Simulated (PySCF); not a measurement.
Donors bound to In(F)3. All species are isolated molecules in the gas phase. One relaxed conformer stands for each flexible species; it need not be the lowest. Strings in code marks are SMILES.

Calculation: PBE0-D4/def2-TZVP // PBE0-D4/def2-SVP run with PySCF. Excitations are Tamm–Dancoff values on a coarser integration grid. The basis has no diffuse functions, so Rydberg states are missing or too high.

```tsv
species	T1 excitation (TDA) (eV)	LUMO (eV)	S1 excitation (TDA) (eV)	S1 oscillator strength
free Lewis acid (`[F][In]([F])[F]`)	5.31	-3.56	5.99	0.000
adduct with NH3	6.07	-1.84	6.65	0.000
adduct with H2O ([In(F)3(H2O)])	___	___	6.42	0.011
free base H2O (`O`)	–	–	–	–
adduct with N(CH3)3	5.54	-1.73	___	0.074
free base O(CH3)2 (`O(C)C`)	7.09	–	___	0.067
free base pyridine (`c1ccncc1`)	4.14	-0.83	___	0.005
free base CH3CN	6.26	–	7.77	___
```

Problem. Some entries are withheld; supply them.

Solution. 
- adduct with H2O ([In(F)3(H2O)]), T1 excitation (TDA) (eV): 5.84
- adduct with H2O ([In(F)3(H2O)]), LUMO (eV): -2.50
- adduct with N(CH3)3, S1 excitation (TDA) (eV): 6.13
- free base O(CH3)2 (`O(C)C`), S1 excitation (TDA) (eV): 7.40
- free base pyridine (`c1ccncc1`), S1 excitation (TDA) (eV): 4.90
- free base CH3CN, S1 oscillator strength: 0.000
